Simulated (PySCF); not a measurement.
One of the candidates below gave these computed data.

* Rotational structure: rotational constants A, B, C: 10.309, 3.462, 2.853 GHz [PBE0-D3(BJ)/def2-SVP]
* 13C NMR: chemical shifts (computed TMS as zero) by class: 182.4 (1 C), 42.4 (1 C), 26.0 (1 C), 12.4 (1 C) ppm [GIAO PBE0/pcSseg-1]
* Dipole: 3.82 D [PBE0/pcSseg-1]
* 1H NMR: chemical shifts (computed TMS as zero) by class: 3.25 (2 H), 1.45 (2 H), 1.20 (3 H) ppm [GIAO PBE0/pcSseg-1]
* Couplings: largest of the computed one-bond spin–spin couplings (means over like bonds): 13C–1H +146.5 (×2), 13C–1H +133.6 (×2), 13C–1H +133.4 (×3), 13C–13C +37.8, 13C–13C +36.9, 15N–13C -13.4, 15N–13C -9.1 Hz [B3LYP/pcJ-1, spin–dipole term left out for some pairs]
* NMR, other nuclei: isotropic shieldings of nuclei other than C and H, by class: 73 (1 N) ppm [GIAO PBE0/pcSseg-1]

Gas-phase values; electronic properties from PySCF, density fitting. Levels stand in brackets. One conformer (not necessarily the lowest) at the PBE0-D3(BJ)/def2-SVP geometry, without solvent, vibrations or thermal averaging. NMR values are class means; diastereotopic atoms form classes of their own.

Problem. Which candidate is it?
A. `N#CCC#N`
B. `[C-]#[N+]CCC`
C. `CCCNC`
D. `[C-]#[N+]C(C)C`

Solution. B. It is `[C-]#[N+]CCC`. Numbering: `[C-:1]#[N+:2][CH2:3][CH2:4][CH3:5]`. 4 carbons fall into 4 classes; from least to most shielded: isocyanide carbon [C1] (182.4 ppm), sp3 carbon bound to nitrogen [C3] (42.4 ppm), chain CH2 carbon [C4] (26.0 ppm), methyl carbon [C5] (12.4 ppm). Hydrogen classes from least to most shielded: 2 H on an sp3 carbon bound to nitrogen, C3 (3.25 ppm), 2 H on a chain CH2 carbon, C4 (1.45 ppm), 3 H on a methyl carbon, C5 (1.20 ppm, a mean of values up to 1.0 ppm apart in this geometry). The other shieldings belong to: 73 ppm, isocyanide nitrogen [N2]. The couplings run between: +146.5 Hz, sp3 carbon bound to nitrogen [C3] and its hydrogen (with 1 like pair); +133.6 Hz, chain CH2 carbon [C4] and its hydrogen (with 1 like pair); +133.4 Hz, methyl carbon [C5] and its hydrogen (with 2 like pairs); +37.8 Hz, chain CH2 carbon [C4] and methyl carbon [C5]; +36.9 Hz, sp3 carbon bound to nitrogen [C3] and chain CH2 carbon [C4]; -13.4 Hz, isocyanide nitrogen [N2] and sp3 carbon bound to nitrogen [C3]; -9.1 Hz, isocyanide nitrogen [N2] and isocyanide carbon [C1]. The optimised geometry has point group C1 and is an asymmetric top.

The others, at the same levels:
- `[C-]#[N+]C(C)C` fails: it has 3 carbon classes against 4; its computed 13C shifts are 179.9 (1 C), 44.1 (1 C), 25.7 (2 C) ppm, 1H shifts are 3.44 (1 H), 1.34 (6 H) ppm and rotational constant A is 7.983 GHz (against 10.309 GHz).
- `N#CCC#N` fails: it has 2 hydrogens where the 1H data count 7; its computed 13C shifts are 114.0 (2 C), 7.5 (1 C) ppm, 1H shifts are 3.05 (2 H) ppm and rotational constant A is 21.107 GHz (against 10.309 GHz).
- `CCCNC` fails: it has 11 hydrogens where the 1H data count 7; its computed 13C shifts are 57.5 (1 C), 38.5 (1 C), 27.6 (1 C), 13.6 (1 C) ppm, 1H shifts are 2.45 (3 H), 2.23 (2 H), 1.34 (2 H), 0.97 (3 H), -0.71 (1 H) ppm and rotational constant A is 18.966 GHz (against 10.309 GHz).

Each candidate is one conformer, not necessarily the lowest. The conformers computed, where there is a choice (atom-mapped SMILES and torsion angles):
- `[C-:1]#[N+:2][CH2:3][CH2:4][CH3:5]`: N2–C3–C4–C5 -61°
- `[CH3:1][CH2:2][CH2:3][NH:4][CH3:5]`: C1–C2–C3–N4 -177°, C2–C3–N4–C5 180°

Wall time of the runs: PBE0/pcSseg-1 NMR shielding (4 runs, 7 to 16 atoms), 7.1 to 13 s each; B3LYP/pcJ-1 indirect spin-spin coupling (12 atoms), 14 s; PBE0-D3(BJ)/def2-SVP geometry optimisation (4 runs, 7 to 16 atoms), 5.7 to 31 s each. They ran on one thread of Intel Xeon at 2.3 GHz (where recorded). Each time covers all that its run computed. Some hosts were shared, so the times are rough.
